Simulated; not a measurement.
A run for the program: R-wB97X-V/def2-TZVPPD on C2H4 (SMILES C=C). Files ending in .json are basis or fitting sets from the Basis Set Exchange.

Input:
```yaml
crystal:
  periodic: [false, false, false]
  atoms:
    - {symbol: C, position_ang: [-0.31493955, -0.58443855, 2.81457201]}
    - {symbol: C, position_ang: [0.31338685, 0.58295074, 2.86477569]}
    - {symbol: H, position_ang: [-1.39442967, -0.65328000, 2.87638722]}
    - {symbol: H, position_ang: [0.22484403, -1.51824693, 2.71351758]}
    - {symbol: H, position_ang: [1.39300471, 0.65215899, 2.80695520]}
    - {symbol: H, position_ang: [-0.22673489, 1.51626397, 2.96956049]}
basis:
  gaussian:
    orbitals: def2-TZVPPD.json
hamiltonian:
  xc: {name: wB97X-V}
scf: {lower_state_search: off}
```

It printed:

```
WARN dft: RAYON_NUM_THREADS=1 ignored (pool sized by the plan → 1); use --threads N
Functional definition: wB97X-V
these checks for a lower state are left out or cut short: stability, starts, cluster_reference, orbital_swaps, neighbouring_geometries, increment
integrals: 0.04 GiB planned
584 factors; their error is unknown
integrals: 0.07 GiB planned
198 factors; integrals over basis functions are off by at most 2.5e-5 eV
mean field: 0.53 GiB planned
mean field evaluation 1: about -2136.3457 eV, gradient 3.1e1 eV
mean field evaluation 2: about -2137.6651 eV, gradient 2.0e1 eV
mean field evaluation 4: about -2138.5533 eV, gradient 9.7e-2 eV
mean field evaluation 8: about -2138.5456 eV, gradient 9.0e-4 eV
mean field -2138.54560060 eV, -78.5901012639 hartree, gradient 7.9e-6 eV, S^2 0.000000; 0 other end points of the search recorded, 0 dependent functions left out
reference -2138.54559913 eV, -78.5901012097 hartree; 8, 8 occupied and 134, 134 virtual orbitals, 584 factors
Total energy: -2138.54559913 eV, -78.5901012097 hartree
Checks for a lower state left out: stability, starts, cluster_reference, orbital_swaps, neighbouring_geometries, increment
```

The calculation finished and met its thresholds.

Cost: about 2.0 core-seconds (a rough figure).
